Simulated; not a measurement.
# AlNH4 (AlH2(NH2)): levels of theory compared

Wanted: a comparison of 6 runs (UHF/STO-3G, B2PLYP/STO-3G, B3LYP/STO-3G, PBE0/STO-3G, UPBE0/STO-3G, UCCSD(T)/STO-3G) of AlNH4 (AlH2(NH2)). 

The results are computed with an electronic-structure code.

54 further runs of the same task are left out: 2 that didn't finish, 52 set aside as unsound or not needed.

### 1 The molecule

The species is AlNH4 (6 atoms), meant as a singlet with charge 0. As SMILES, `[H][Al]([H])[NH2]`. The H6–N4 distance was set to 2.536 Å, away from the relaxed value. At this shape a bond of the SMILES string is far longer than usual.

Bond lengths: Al1–N4 1.775 Å, Al1–H2 1.541 Å, Al1–H3 1.542 Å, N4–H5 1.014 Å. Angles: Al1–N4–H5 127.0°, H2–Al1–N4 121.7°, H3–Al1–N4 121.7°, H2–Al1–H3 116.6°.

### 2 The energy at UHF/STO-3G (run 1)

Input file in.yaml:

```yaml
crystal:
  periodic: [false, false, false]
  atoms:
    - symbol: Al
      position_ang: [0.839428, 1.520505, -1.210032]
    - symbol: H
      position_ang: [2.379348, 1.564815, -1.173902]
    - symbol: H
      position_ang: [0.110668, 2.879275, -1.234692]
    - symbol: "N"
      position_ang: [-0.049552, -0.016285, -1.220812]
    - symbol: H
      position_ang: [-0.375622, -0.527205, -2.033892]
    - symbol: H
      position_ang: [-0.763230, -1.367490, 0.802720]
basis:
  gaussian: {orbitals: STO-3G}
magnetization: {spin_polarized: true, initial_magnetization: 0}
hamiltonian: {xc: hf}
accuracy: high
```

Command:

```sh
$ dft run in.yaml --threads 1 --pin off --max-ram 2610MiB --events-out events.jsonl --progress --plain --runs-dir runs
```

Output:

```text
Warning: RAYON_NUM_THREADS=1 ignored (pool sized by the plan → 1); use --threads N
Functional definition: HF
  name "HF"
  exchange = exact_x
  correlation = 0
310 factors; integrals over basis functions are off by at most 1.3e-8 eV
mean field evaluation 1: about -8012.4236 eV, gradient 2.3e1 eV
mean field evaluation 2: about -8012.4371 eV, gradient 2.3e1 eV
mean field evaluation 4: about -8018.8541 eV, gradient 1.6e0 eV
mean field evaluation 8: about -8018.8784 eV, gradient 2.1e-2 eV
mean field evaluation 16: about -8019.0570 eV, gradient 1.3e0 eV
mean field evaluation 32: about -8022.3318 eV, gradient 1.0e1 eV
mean field evaluation 64: about -8023.9620 eV, gradient 4.0e0 eV
mean field evaluation 96: about -8024.1855 eV, gradient 1.0e-1 eV
mean field evaluation 128: about -8018.5837 eV, gradient 4.0e0 eV
mean field evaluation 160: about -8024.1296 eV, gradient 2.3e0 eV
mean field -8025.26714112 eV, -294.9231277146 hartree, gradient 2.7e-8 eV, S^2 1.009071; 5 other end points of the search recorded, 0 dependent functions left out
reference -8025.26714112 eV, -294.9231277146 hartree; 12, 12 occupied and 6, 6 virtual orbitals, 310 factors
Total energy: -8025.26714112 eV, -294.9231277146 hartree
```

It took 0.34 s on 1 thread of Intel Xeon Platinum 8488C (Sapphire Rapids), shared host.

### 3 The energy at B2PLYP/STO-3G (run 2)

Input file run.yaml:

```yaml
crystal:
  periodic: [false, false, false]
  atoms:
    - {symbol: Al, position_ang: [0.839428, 1.520505, -1.210032]}
    - {symbol: H, position_ang: [2.379348, 1.564815, -1.173902]}
    - {symbol: H, position_ang: [0.110668, 2.879275, -1.234692]}
    - {symbol: N, position_ang: [-0.049552, -0.016285, -1.220812]}
    - {symbol: H, position_ang: [-0.375622, -0.527205, -2.033892]}
    - {symbol: H, position_ang: [-0.763230, -1.367490, 0.802720]}
basis:
  gaussian: {orbitals: STO-3G}
hamiltonian: {xc: {name: B2PLYP}}
correlation: {frozen_orbitals: {Al: 5, H: 0, "N": 1}}
accuracy: high
```

Command:

```sh
$ dft run run.yaml --threads 1 --pin off --max-ram 2610MiB --events-out events.jsonl --progress --plain --runs-dir runs
```

Output:

```text
Warning: RAYON_NUM_THREADS=1 ignored (pool sized by the plan → 1); use --threads N
Functional definition: B2PLYP
  name "B2PLYP"
  parameter a = 0.53
  parameter c = 0.27
  exchange = (1 - a)*b88_x + a*exact_x
  correlation = (1 - c)*lyp_c + c*(mp2_os + mp2_ss)
310 factors; integrals over basis functions are off by at most 1.3e-8 eV
mean field evaluation 1: about -8028.7591 eV, gradient 3.7e1 eV
mean field evaluation 2: about -8028.7453 eV, gradient 3.7e1 eV
mean field evaluation 4: about -8029.1058 eV, gradient 2.5e1 eV
mean field evaluation 8: about -8034.4543 eV, gradient 1.7e1 eV
mean field evaluation 16: about -8036.2574 eV, gradient 1.7e0 eV
mean field evaluation 32: about -8036.2740 eV, gradient 2.2e-7 eV
mean field -8036.27404757 eV, -295.3276240658 hartree, gradient 3.3e-8 eV, S^2 0.000000; 3 other end points of the search recorded, 0 dependent functions left out; unrestricted orbitals would lower it
6 core orbitals not correlated: weight in the atoms' cores, before any rotation towards them, 0.999 or more for the frozen orbitals, at most 0.000 for the correlated occupied ones
reference -8036.27406746 eV, -295.3276247969 hartree; 6, 6 occupied and 6, 6 virtual orbitals, 310 factors
second order -7.73645944 eV of doubles, -0.00000000 eV of singles
Total energy: -8038.36291151 eV, -295.4043883999 hartree
```

It took 1.6 s on 1 thread of Intel Xeon Platinum 8488C (Sapphire Rapids), shared host; peak memory 0.14 GiB.

Run 3 isn't shown in full; the table further down has it.

### 4 The energy at PBE0/STO-3G (run 4)

Changes to run.yaml since step 3:

```diff
@@ -10,5 +10,6 @@
 basis:
-  gaussian: {orbitals: STO-3G}
-hamiltonian: {xc: {name: B2PLYP}}
-correlation: {frozen_orbitals: {Al: 5, H: 0, "N": 1}}
+  gaussian:
+    orbitals: STO-3G
+hamiltonian:
+  xc: pbe0
 accuracy: high
```

Command:

```sh
$ dft run run.yaml --threads 1 --pin off --max-ram 2610MiB --events-out events.jsonl --progress --plain --runs-dir runs
```

Output:

```text
Warning: RAYON_NUM_THREADS=1 ignored (pool sized by the plan → 1); use --threads N
Functional definition: PBE0
  name "PBE0"
  parameter a = 0.25
  parameter kappa = 0.804
  parameter beta = 0.06672455060314922
  exchange = (1 - a)*pbe_x(kappa = kappa, mu = beta*pi^2/3) + a*exact_x
  correlation = pbe_c(beta = beta)
310 factors; integrals over basis functions are off by at most 1.3e-8 eV
mean field evaluation 1: about -8030.2477 eV, gradient 4.1e1 eV
mean field evaluation 2: about -7988.4854 eV, gradient 1.1e2 eV
mean field evaluation 4: about -8026.2373 eV, gradient 3.3e1 eV
mean field evaluation 8: about -8038.6257 eV, gradient 1.1e1 eV
mean field evaluation 16: about -8039.1804 eV, gradient 4.3e-8 eV
mean field evaluation 32: about -8039.1263 eV, gradient 2.0e-4 eV
mean field -8039.18041446 eV, -295.4344310793 hartree, gradient 5.0e-8 eV, S^2 0.000000; 2 other end points of the search recorded, 0 dependent functions left out
reference -8039.18041608 eV, -295.4344311387 hartree; 12, 12 occupied and 6, 6 virtual orbitals, 310 factors
Total energy: -8039.18041608 eV, -295.4344311387 hartree
```

Run time: 2.3 s. Hardware: 1 thread of Intel Xeon Platinum 8488C (Sapphire Rapids), shared host.

Run 5 isn't shown in full; the table further down has it.

### 5 The energy at UCCSD(T)/STO-3G (run 6)

Input file job.yaml:

```yaml
crystal:
  periodic: [false, false, false]
  atoms:
    - {symbol: Al, position_ang: [0.839428, 1.520505, -1.210032]}
    - {symbol: H, position_ang: [2.379348, 1.564815, -1.173902]}
    - {symbol: H, position_ang: [0.110668, 2.879275, -1.234692]}
    - {symbol: N, position_ang: [-0.049552, -0.016285, -1.220812]}
    - {symbol: H, position_ang: [-0.375622, -0.527205, -2.033892]}
    - {symbol: H, position_ang: [-0.763230, -1.367490, 0.802720]}
basis:
  gaussian:
    orbitals: STO-3G
scf:
  omitted_lower_state_checks: [cluster_reference, increment]
correlation:
  method: ccsd_t
  frozen_orbitals: {Al: 5, H: 0, "N": 1}
magnetization:
  spin_polarized: true
  initial_magnetization: 0
accuracy: high
```

Command:

```sh
$ dft run job.yaml --threads 1 --pin off --max-ram 2610MiB --events-out events.jsonl --progress --plain --runs-dir runs
```

Output:

```text
Warning: RAYON_NUM_THREADS=1 ignored (pool sized by the plan → 1); use --threads N
[... 15 lines left out ...]
6 core orbitals not correlated: weight in the atoms' cores, before any rotation towards them, 0.999 or more for the frozen orbitals, at most 0.000 for the correlated occupied ones
[... 65 lines left out ...]
Total energy: -8027.47940198 eV, -295.0044268018 hartree
Checks for a lower state left out: cluster_reference, increment
```

Run time: 0.55 s. Hardware: 1 thread of Intel Xeon Platinum 8488C (Sapphire Rapids), shared host.

### 6 Overview of the runs

| run | level | frozen core orbitals | energy (Eh) | wall time |
| --- | --- | --- | --- | --- |
| 1 | UHF/STO-3G | – | -294.923128 | 0.34 s |
| 2 | B2PLYP/STO-3G | 6 | -295.404388 | 1.6 s |
| 3 | B3LYP/STO-3G | – | -295.634499 | 2.1 s |
| 4 | PBE0/STO-3G | – | -295.434431 | 2.3 s |
| 5 | UPBE0/STO-3G | – | -295.545161 | 4.5 s |
| 6 | UCCSD(T)/STO-3G | 6 | -295.004427 | 0.55 s |

### 7 Summary of results

| quantity | value |
| --- | --- |
| run 6: total energy | -295.00443 Eh |
| run 6: correlation energy (6 core orbitals frozen) | -81.3 mEh |
| run 6: (T) correction | -1.32 mEh |
| run 6: ⟨S²⟩ of the reference determinant | 1.009 |
| run 6: T1 diagnostic | 0.015 |

In words: Totals of different functionals can't be ranked against each other. In run 2 the log says that unrestricted orbitals would lower the reference, so the values rest on an unstable closed-shell determinant (other closed-shell runs at this shape may share the fault). In runs 1, 2, 3, 4, 5, 6 the basis is minimal, so the values are rough. Spin contamination of the reference: run 1 ⟨S²⟩ = 1.01, run 6 ⟨S²⟩ = 1.01, run 5 ⟨S²⟩ = 1.00. Where it is this large, the reference is a mixture of spin states, and values that rest on it are in doubt. All runs together took 12 s, the longest 4.5 s.
